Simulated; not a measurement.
Molecular dynamics of FH5SSi

input.yaml

```yaml
crystal:
  periodic: [false, false, false]
  atoms:
    - { symbol: Si, position_ang: [-0.22874, 0.034728, -0.15973] }
    - { symbol: F, position_ang: [-0.164903, 0.192627, 1.769208] }
    - { symbol: H, position_ang: [1.159007, -0.496249, 0.022941] }
    - { symbol: H, position_ang: [-0.236835, 1.47686, -0.509221] }
    - { symbol: H, position_ang: [-0.696001, -0.780062, -1.330728] }
    - { symbol: S, position_ang: [-2.531059, -0.045221, 0.724022] }
    - { symbol: H, position_ang: [-2.578955, -1.393154, 0.817054] }
    - { symbol: H, position_ang: [-1.310314, 0.137672, 1.766953] }
basis:
  gaussian: { orbitals: def2-SVP }
hamiltonian:
  xc: pbe0
md:
  timestep: 0.5
  n_steps: 200
  ensemble: nve
  temperature: 300.0
  initial_velocities: maxwell_boltzmann
  seed: 4544
```

Launched with:

```bash
$ dft run input.yaml --threads 1 --pin off --max-ram 2048MiB --backend cpu --events-out ev --progress --plain --runs-dir out
```

It starts at the highest image of a converged band, a first-order saddle point between two minima.

Output, in part (one step line in 3, the closing report, with atoms numbered from 0):

```
md step     0: t =     0.00 fs  T =   300.0 K  F+E_penalty+E_count = -21492.89151974 eV  E_kin = 0.232668 eV  conserved = -21492.65885174 eV  (22 SCF iters)
md step     3: t =     1.50 fs  T =   275.9 K  F+E_penalty+E_count = -21492.87268368 eV  E_kin = 0.213963 eV  conserved = -21492.65872041 eV  (23 SCF iters)
md step     6: t =     3.00 fs  T =   226.9 K  F+E_penalty+E_count = -21492.83441716 eV  E_kin = 0.175937 eV  conserved = -21492.65848020 eV  (24 SCF iters)
md step     9: t =     4.50 fs  T =   191.8 K  F+E_penalty+E_count = -21492.80718950 eV  E_kin = 0.148735 eV  conserved = -21492.65845449 eV  (22 SCF iters)
md step    12: t =     6.00 fs  T =   176.7 K  F+E_penalty+E_count = -21492.79565290 eV  E_kin = 0.137069 eV  conserved = -21492.65858373 eV  (21 SCF iters)
md step    15: t =     7.50 fs  T =   162.3 K  F+E_penalty+E_count = -21492.78446066 eV  E_kin = 0.125852 eV  conserved = -21492.65860844 eV  (24 SCF iters)
md step    18: t =     9.00 fs  T =   143.2 K  F+E_penalty+E_count = -21492.76955548 eV  E_kin = 0.111032 eV  conserved = -21492.65852312 eV  (24 SCF iters)
md step    21: t =    10.50 fs  T =   132.4 K  F+E_penalty+E_count = -21492.76116530 eV  E_kin = 0.102693 eV  conserved = -21492.65847238 eV  (24 SCF iters)
md step    24: t =    12.00 fs  T =   138.3 K  F+E_penalty+E_count = -21492.76576996 eV  E_kin = 0.107239 eV  conserved = -21492.65853051 eV  (24 SCF iters)
md step    27: t =    13.50 fs  T =   150.8 K  F+E_penalty+E_count = -21492.77562879 eV  E_kin = 0.116979 eV  conserved = -21492.65865013 eV  (24 SCF iters)
md step    30: t =    15.00 fs  T =   150.6 K  F+E_penalty+E_count = -21492.77545735 eV  E_kin = 0.116769 eV  conserved = -21492.65868805 eV  (24 SCF iters)
md step    33: t =    16.50 fs  T =   132.6 K  F+E_penalty+E_count = -21492.76136351 eV  E_kin = 0.102805 eV  conserved = -21492.65855831 eV  (24 SCF iters)
md step    36: t =    18.00 fs  T =   118.3 K  F+E_penalty+E_count = -21492.75021018 eV  E_kin = 0.091771 eV  conserved = -21492.65843872 eV  (22 SCF iters)
md step    39: t =    19.50 fs  T =   126.3 K  F+E_penalty+E_count = -21492.75650126 eV  E_kin = 0.097963 eV  conserved = -21492.65853835 eV  (22 SCF iters)
md step    42: t =    21.00 fs  T =   141.2 K  F+E_penalty+E_count = -21492.76820014 eV  E_kin = 0.109512 eV  conserved = -21492.65868817 eV  (24 SCF iters)
md step    45: t =    22.50 fs  T =   139.0 K  F+E_penalty+E_count = -21492.76643221 eV  E_kin = 0.107777 eV  conserved = -21492.65865516 eV  (24 SCF iters)
md step    48: t =    24.00 fs  T =   124.1 K  F+E_penalty+E_count = -21492.75471550 eV  E_kin = 0.096233 eV  conserved = -21492.65848298 eV  (24 SCF iters)
md step    51: t =    25.50 fs  T =   124.9 K  F+E_penalty+E_count = -21492.75520292 eV  E_kin = 0.096847 eV  conserved = -21492.65835637 eV  (24 SCF iters)
md step    54: t =    27.00 fs  T =   161.9 K  F+E_penalty+E_count = -21492.78401957 eV  E_kin = 0.125577 eV  conserved = -21492.65844224 eV  (23 SCF iters)
md step    57: t =    28.50 fs  T =   220.1 K  F+E_penalty+E_count = -21492.82945178 eV  E_kin = 0.170706 eV  conserved = -21492.65874611 eV  (24 SCF iters)
md step    60: t =    30.00 fs  T =   254.2 K  F+E_penalty+E_count = -21492.85599254 eV  E_kin = 0.197137 eV  conserved = -21492.65885577 eV  (23 SCF iters)
md step    63: t =    31.50 fs  T =   258.5 K  F+E_penalty+E_count = -21492.85889473 eV  E_kin = 0.200490 eV  conserved = -21492.65840452 eV  (23 SCF iters)
md step    66: t =    33.00 fs  T =   300.0 K  F+E_penalty+E_count = -21492.89112204 eV  E_kin = 0.232696 eV  conserved = -21492.65842631 eV  (24 SCF iters)
md step    69: t =    34.50 fs  T =   376.0 K  F+E_penalty+E_count = -21492.95051677 eV  E_kin = 0.291638 eV  conserved = -21492.65887920 eV  (23 SCF iters)
md step    72: t =    36.00 fs  T =   418.8 K  F+E_penalty+E_count = -21492.98359628 eV  E_kin = 0.324779 eV  conserved = -21492.65881685 eV  (24 SCF iters)
md step    75: t =    37.50 fs  T =   431.5 K  F+E_penalty+E_count = -21492.99316399 eV  E_kin = 0.334649 eV  conserved = -21492.65851533 eV  (24 SCF iters)
md step    78: t =    39.00 fs  T =   461.1 K  F+E_penalty+E_count = -21493.01609943 eV  E_kin = 0.357639 eV  conserved = -21492.65846067 eV  (25 SCF iters)
md step    81: t =    40.50 fs  T =   514.2 K  F+E_penalty+E_count = -21493.05765797 eV  E_kin = 0.398810 eV  conserved = -21492.65884821 eV  (24 SCF iters)
md step    84: t =    42.00 fs  T =   541.2 K  F+E_penalty+E_count = -21493.07843671 eV  E_kin = 0.419703 eV  conserved = -21492.65873369 eV  (24 SCF iters)
md step    87: t =    43.50 fs  T =   572.8 K  F+E_penalty+E_count = -21493.10253870 eV  E_kin = 0.444222 eV  conserved = -21492.65831632 eV  (26 SCF iters)
md step    90: t =    45.00 fs  T =   652.3 K  F+E_penalty+E_count = -21493.16503926 eV  E_kin = 0.505928 eV  conserved = -21492.65911149 eV  (25 SCF iters)
md step    93: t =    46.50 fs  T =   683.2 K  F+E_penalty+E_count = -21493.18858084 eV  E_kin = 0.529878 eV  conserved = -21492.65870279 eV  (25 SCF iters)
md step    96: t =    48.00 fs  T =   711.9 K  F+E_penalty+E_count = -21493.21028405 eV  E_kin = 0.552128 eV  conserved = -21492.65815592 eV  (24 SCF iters)
md step    99: t =    49.50 fs  T =   819.0 K  F+E_penalty+E_count = -21493.29382402 eV  E_kin = 0.635176 eV  conserved = -21492.65864835 eV  (25 SCF iters)
md step   102: t =    51.00 fs  T =   927.4 K  F+E_penalty+E_count = -21493.37858196 eV  E_kin = 0.719221 eV  conserved = -21492.65936074 eV  (25 SCF iters)
md step   105: t =    52.50 fs  T =   958.9 K  F+E_penalty+E_count = -21493.40195434 eV  E_kin = 0.743671 eV  conserved = -21492.65828349 eV  (24 SCF iters)
md step   108: t =    54.00 fs  T =  1046.2 K  F+E_penalty+E_count = -21493.47023164 eV  E_kin = 0.811368 eV  conserved = -21492.65886390 eV  (25 SCF iters)
md step   111: t =    55.50 fs  T =  1132.3 K  F+E_penalty+E_count = -21493.53722085 eV  E_kin = 0.878169 eV  conserved = -21492.65905180 eV  (25 SCF iters)
md step   114: t =    57.00 fs  T =  1179.3 K  F+E_penalty+E_count = -21493.57294907 eV  E_kin = 0.914639 eV  conserved = -21492.65830957 eV  (27 SCF iters)
md step   117: t =    58.50 fs  T =  1284.0 K  F+E_penalty+E_count = -21493.65462293 eV  E_kin = 0.995838 eV  conserved = -21492.65878540 eV  (25 SCF iters)
md step   120: t =    60.00 fs  T =  1373.4 K  F+E_penalty+E_count = -21493.72465194 eV  E_kin = 1.065142 eV  conserved = -21492.65951031 eV  (25 SCF iters)
md step   123: t =    61.50 fs  T =  1374.3 K  F+E_penalty+E_count = -21493.72395150 eV  E_kin = 1.065841 eV  conserved = -21492.65811045 eV  (25 SCF iters)
md step   126: t =    63.00 fs  T =  1449.2 K  F+E_penalty+E_count = -21493.78297445 eV  E_kin = 1.123919 eV  conserved = -21492.65905506 eV  (25 SCF iters)
md step   129: t =    64.50 fs  T =  1500.5 K  F+E_penalty+E_count = -21493.82286354 eV  E_kin = 1.163742 eV  conserved = -21492.65912118 eV  (25 SCF iters)
md step   132: t =    66.00 fs  T =  1497.2 K  F+E_penalty+E_count = -21493.81949838 eV  E_kin = 1.161130 eV  conserved = -21492.65836804 eV  (27 SCF iters)
md step   135: t =    67.50 fs  T =  1541.9 K  F+E_penalty+E_count = -21493.85478326 eV  E_kin = 1.195840 eV  conserved = -21492.65894374 eV  (27 SCF iters)
md step   138: t =    69.00 fs  T =  1556.9 K  F+E_penalty+E_count = -21493.86670605 eV  E_kin = 1.207462 eV  conserved = -21492.65924403 eV  (28 SCF iters)
md step   141: t =    70.50 fs  T =  1531.5 K  F+E_penalty+E_count = -21493.84577264 eV  E_kin = 1.187768 eV  conserved = -21492.65800436 eV  (25 SCF iters)
md step   144: t =    72.00 fs  T =  1593.1 K  F+E_penalty+E_count = -21493.89503775 eV  E_kin = 1.235558 eV  conserved = -21492.65947987 eV  (25 SCF iters)
md step   147: t =    73.50 fs  T =  1577.1 K  F+E_penalty+E_count = -21493.88209722 eV  E_kin = 1.223147 eV  conserved = -21492.65895068 eV  (27 SCF iters)
md step   150: t =    75.00 fs  T =  1526.6 K  F+E_penalty+E_count = -21493.84231361 eV  E_kin = 1.183958 eV  conserved = -21492.65835609 eV  (27 SCF iters)
md step   153: t =    76.50 fs  T =  1526.4 K  F+E_penalty+E_count = -21493.84300206 eV  E_kin = 1.183849 eV  conserved = -21492.65915350 eV  (24 SCF iters)
md step   156: t =    78.00 fs  T =  1475.7 K  F+E_penalty+E_count = -21493.80323319 eV  E_kin = 1.144468 eV  conserved = -21492.65876509 eV  (23 SCF iters)
md step   159: t =    79.50 fs  T =  1438.1 K  F+E_penalty+E_count = -21493.77372094 eV  E_kin = 1.115359 eV  conserved = -21492.65836217 eV  (24 SCF iters)
md step   162: t =    81.00 fs  T =  1446.9 K  F+E_penalty+E_count = -21493.78168724 eV  E_kin = 1.122153 eV  conserved = -21492.65953402 eV  (27 SCF iters)
md step   165: t =    82.50 fs  T =  1365.7 K  F+E_penalty+E_count = -21493.71757022 eV  E_kin = 1.059214 eV  conserved = -21492.65835636 eV  (27 SCF iters)
md step   168: t =    84.00 fs  T =  1339.7 K  F+E_penalty+E_count = -21493.69737517 eV  E_kin = 1.039018 eV  conserved = -21492.65835721 eV  (27 SCF iters)
md step   171: t =    85.50 fs  T =  1371.0 K  F+E_penalty+E_count = -21493.72269078 eV  E_kin = 1.063267 eV  conserved = -21492.65942334 eV  (26 SCF iters)
md step   174: t =    87.00 fs  T =  1340.8 K  F+E_penalty+E_count = -21493.69799095 eV  E_kin = 1.039837 eV  conserved = -21492.65815427 eV  (23 SCF iters)
md step   177: t =    88.50 fs  T =  1382.7 K  F+E_penalty+E_count = -21493.73159202 eV  E_kin = 1.072384 eV  conserved = -21492.65920843 eV  (23 SCF iters)
md step   180: t =    90.00 fs  T =  1386.3 K  F+E_penalty+E_count = -21493.73426497 eV  E_kin = 1.075130 eV  conserved = -21492.65913468 eV  (23 SCF iters)
md step   183: t =    91.50 fs  T =  1338.4 K  F+E_penalty+E_count = -21493.69613173 eV  E_kin = 1.038014 eV  conserved = -21492.65811813 eV  (23 SCF iters)
md step   186: t =    93.00 fs  T =  1374.1 K  F+E_penalty+E_count = -21493.72473057 eV  E_kin = 1.065691 eV  conserved = -21492.65903941 eV  (24 SCF iters)
md step   189: t =    94.50 fs  T =  1370.5 K  F+E_penalty+E_count = -21493.72213090 eV  E_kin = 1.062890 eV  conserved = -21492.65924068 eV  (24 SCF iters)
md step   192: t =    96.00 fs  T =  1325.6 K  F+E_penalty+E_count = -21493.68626519 eV  E_kin = 1.028088 eV  conserved = -21492.65817728 eV  (23 SCF iters)
md step   195: t =    97.50 fs  T =  1345.6 K  F+E_penalty+E_count = -21493.70311711 eV  E_kin = 1.043589 eV  conserved = -21492.65952856 eV  (24 SCF iters)
md step   198: t =    99.00 fs  T =  1286.8 K  F+E_penalty+E_count = -21493.65639033 eV  E_kin = 0.998001 eV  conserved = -21492.65838962 eV  (24 SCF iters)
md step   200: t =   100.00 fs  T =  1266.7 K  F+E_penalty+E_count = -21493.64049210 eV  E_kin = 0.982412 eV  conserved = -21492.65808033 eV  (25 SCF iters)
Total energy: -21493.64051471 eV, -789.8767200030 hartree
Atom 0 at    -0.645675    -0.105207    -0.802877 Å, force    -0.035523     0.410044     0.126082 eV/Å
Atom 1 at     0.189713     0.479948     3.108067 Å, force    -1.450537    -0.757945    -1.419635 eV/Å
Atom 2 at    -0.181884    -1.486715    -1.214883 Å, force    -0.021839     0.351836     0.430861 eV/Å
Atom 3 at     0.333585     0.767469    -0.008857 Å, force    -0.192984    -0.551091    -0.623547 eV/Å
Atom 4 at    -1.138279     0.560316    -2.043303 Å, force     0.314473     0.101129    -0.069985 eV/Å
Atom 5 at    -2.359953    -0.082101     0.528787 Å, force     0.072180    -0.448263     0.322503 eV/Å
Atom 6 at    -2.696153    -1.392751     0.425755 Å, force     0.046496     0.161742    -0.026861 eV/Å
Atom 7 at    -0.489464     0.153280     2.502954 Å, force     1.267735     0.732548     1.260582 eV/Å
Dipole moment:    -0.159593    -0.382876    -0.530547 e Å
```

All steps were run. The conserved energy stayed within 0.11 meV per atom of its start (net change 0.096 meV per atom), so the integration is sound. The kinetic energy rose, since the run started high on the potential surface and went downhill. It ends in pieces (FH + H4SSi), so much of that is their flight and rotation, not heat. A run of 0.1 ps of so small a system gives no equilibrium averages. The orbitals stay closed-shell, which can raise the energy where a bond breaks towards radicals; this wasn't checked here.

Between its relaxed ends the band would form Si1–S6, F2–H8 and break Si1–F2, S6–H8. These pairs go: Si1–S6 2.47 → 2.17 Å, F2–H8 1.15 → 0.97 Å, Si1–F2 1.94 → 4.04 Å, S6–H8 1.62 → 2.73 Å. In the last frame they stand as after the step (other bonds may differ from the relaxed reactants and products). It ends as FH + H4SSi. Pairs count as bonded within 1.25 times the sum of covalent radii (0.12 Å more for H–H).

Last frame:

```xyz
8
Properties=species:S:1:pos:R:3
Si -0.646 -0.105 -0.803
F 0.190 0.480 3.108
H -0.182 -1.487 -1.215
H 0.334 0.767 -0.009
H -1.138 0.560 -2.043
S -2.360 -0.082 0.529
H -2.696 -1.393 0.426
H -0.489 0.153 2.503
```

Time of the run: 12 min on 1 thread of Arm Neoverse N1, on a shared host, peak memory 0.16 GiB.
